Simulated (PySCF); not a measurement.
**Building multiplets from coupling constants**

Atoms are numbered as in `[CH3:1][C@@:2]1([C:3]#[N:4])[CH2:5][O:6]1`; H(Xn) means a hydrogen on atom n. Ha(C5) is pro-R; Hb(C5) is pro-S.

Rapidly exchanging positions averaged, no solvent model, non-relativistic, single conformer. Geometry: GFN2-xTB; spin–spin couplings from B3LYP/pcJ-1 (spin–dipole term only in couplings to heteroatoms); shieldings: GIAO PBE0/pcSseg-1; PySCF.

Scale: 13C (σ = 186.93 ppm), 1H (σ = 31.72 ppm) against TMS (reference shieldings calculated alike).

Spectrometer: 400 MHz for 1H. First-order analysis; couplings under 1 Hz (under 4 Hz in carbon signals) are ignored, and nearly equal couplings are merged; the smaller ones broaden or split the lines further.

Problem. What pattern does C2 show in the proton-coupled 13C spectrum?

Solution. A quartet at δ 39.6: 5.1 Hz to H(C1) (3 × 1H, 2 bonds away). Lines in Hz from the centre (relative intensity): +7.7 (1), +2.5 (3), -2.5 (3), -7.7 (1). The outer lines are 15.3 Hz apart, the sum of the couplings kept, or 0.152 ppm at this field.

Problem. What pattern does Hb(C5) show (1H)?

Solution. A doublet at δ 2.92: 6.1 Hz to Ha(C5) (1 × 1H, 2 bonds away). Lines in Hz from the centre (relative intensity): +3.0 (1), -3.0 (1). The outer lines are 6.1 Hz apart, the sum of the couplings kept, or 0.015 ppm at this field.

Problem. What pattern does C5 show in the proton-coupled 13C spectrum?

Solution. A triplet of quartets at δ 53.1: 184.4 Hz to Hb(C5) and Ha(C5) (2 × 1H, 1 bond away), 4.3 Hz to H(C1) (3 × 1H, 3 bonds away). Lines in Hz from the centre (relative intensity): +190.8 (1), +186.6 (3), +182.2 (3), +177.9 (1), +6.5 (2), +2.1 (6), -2.1 (6), -6.5 (2), -177.9 (1), -182.2 (3), -186.6 (3), -190.8 (1). The outer lines are 381.7 Hz apart, the sum of the couplings kept, or 3.795 ppm at this field.

Problem. What pattern does Ha(C5) show (1H)?

Solution. A doublet at δ 2.55: 6.1 Hz to Hb(C5) (1 × 1H, 2 bonds away). Lines in Hz from the centre (relative intensity): +3.0 (1), -3.0 (1). The outer lines are 6.1 Hz apart, the sum of the couplings kept, or 0.015 ppm at this field.

Wall times with 11 atoms in the input: PBE0/pcSseg-1 NMR shielding, 8.1 s; B3LYP/pcJ-1 indirect spin-spin coupling, 16 s. They ran on one thread of Intel Xeon 6975P-C. Each time covers all that its run computed. The hosts were shared with other jobs.
